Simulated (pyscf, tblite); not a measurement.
# Routes from H₃Ge–SnH₃

Candidate steps break at most two bonds and form at most two. Each was searched with GFN2-xTB (tblite) first. Optimised with ωB97X-D3(BJ)/def2-SVP in PySCF. Energies: ωB97M-D3(BJ)/def2-TZVP, kJ/mol, from the reactant's lowest minimum found, singlet surface; ΔG‡ with ideal gas, 1 atm, RRHO with modes under 100 cm⁻¹ raised to 100, one conformer, R ln 2 for chiral ones without a mode under 150 cm⁻¹.

```json
[
 {"products": "SnH₂ [singlet] + GeH₄", "type": "1,1-elimination", "ΔE‡": "167.9", "ΔG‡ 298 K": "161.6", "ΔG‡ 900 K": "163.2", "ν‡ (cm⁻¹)": "551i"},
 {"products": "H₂Ge=SnH₂ + H₂", "type": "elimination", "ΔE‡": "278.5", "ΔE": "+162.0", "ΔG‡ 298 K": "260.4", "ΔG‡ 900 K": "254.8", "ν‡ (cm⁻¹)": "1049i"}
]
```

Row 1: On the product side the descent ends in a bound adduct, 34.1 kJ/mol under the separated species and 61.2 kJ/mol under the saddle at ωB97X-D3(BJ)/def2-TZVP. 

Candidates for which no direct saddle was found, with how the search ended (this doesn't prove that none exists):
- H₃Ge–SnH: + H₂: search ended on a saddle between other species

Plain bond fissions and candidates not yet searched are not listed, and one of them may be faster. Each barrier is that of the saddle found; lower ones may exist. A restricted solution here is unstable towards spin polarisation, so biradical character is likely and single-reference numbers are less safe. Elements up to Kr have no core potential and no relativistic terms here. Elements past Kr carry the def2 core potentials, without spin-orbit coupling.
